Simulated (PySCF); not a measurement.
# C3H6ClF: core ionisation energies

Compound: 2,2-chlorofluoropropane, C3H6ClF.
Z-matrix (Å and degrees, GFN2-xTB geometry), rows numbered from 1:
```
C 
C   1  1.5160
C   2  1.5162  1  114.24
F   2  1.3725  1  108.87  3  -121.92
Cl  2  1.8029  1  109.16  3   122.73
H   1  1.0881  2  109.20  3    59.56
H   1  1.0856  2  110.00  3   -60.61
H   1  1.0874  2  110.03  3   178.99
H   3  1.0856  2  110.05  1    60.61
H   3  1.0883  2  109.20  1   -59.55
H   3  1.0873  2  110.06  1  -178.99
```

Level of theory: delta-SCF UKS SCAN, pcX-2 on the ionised atom, pcseg-1 elsewhere, spin-free X2C in PySCF. Each binding energy is the total energy of the core-ionised species, with the hole localised on one atom, minus that of the ground state; both are solved self-consistently, so orbital relaxation is included.

Problem. Give the core binding energies atom by atom.

Solution. 
```json
{"atom(s)": "C1/C3", "bonded to": "C and 3 H", "level": "C 1s", "binding energy (eV)": "291.32", "2p1/2 (eV)": "–", "above the level's lowest (eV)": "0.00", "count": "2"}
{"atom(s)": "C2", "bonded to": "F, Cl and 2 C", "level": "C 1s", "binding energy (eV)": "294.70", "2p1/2 (eV)": "–", "above the level's lowest (eV)": "+3.38", "count": "1"}
{"atom(s)": "F4", "bonded to": "C", "level": "F 1s", "binding energy (eV)": "692.72", "2p1/2 (eV)": "–", "above the level's lowest (eV)": "0.00", "count": "1"}
{"atom(s)": "Cl5", "bonded to": "C", "level": "Cl 2p3/2", "binding energy (eV)": "205.91", "2p1/2 (eV)": "207.57", "above the level's lowest (eV)": "0.00", "count": "1"}
{"atom(s)": "Cl5", "bonded to": "C", "level": "Cl 1s", "binding energy (eV)": "2828.49", "2p1/2 (eV)": "–", "above the level's lowest (eV)": "0.00", "count": "1"}
```

The listed C 1s values span 3.38 eV, from C1/C3 (bonded to C and 3 H) to C2 (bonded to F, Cl and 2 C). Summing the Pauling electronegativity differences to the bonded atoms, each weighted by its formal bond order, gives -1.05 for the lowest site and +2.04 for the highest.

Problem. Give the binding energy of Cl 1s of Cl5 in hartree and in kJ/mol.

Solution. 2828.49 eV = 103.9451 Eh = 272908 kJ/mol.

The first atom of each set that the bonding makes equivalent was ionised and stands for the set. Spin–orbit coupling isn't in the SCF: each 2p doublet comes from a relaxed spin-free hole plus a matrix of the shell (mean-field spin–orbit coupling and the ground-state 2p splitting), with 2p3/2 averaged over its two sublevels. 2p1/2 minus 2p3/2 (ligand field included): Cl 1.65 eV. Geometry: GFN2-xTB; no solvent, vibrations or thermal averaging.

Run time: the PySCF run behind this (11 atoms in its input) took 29 s (wall time) on one thread (processor not recorded).
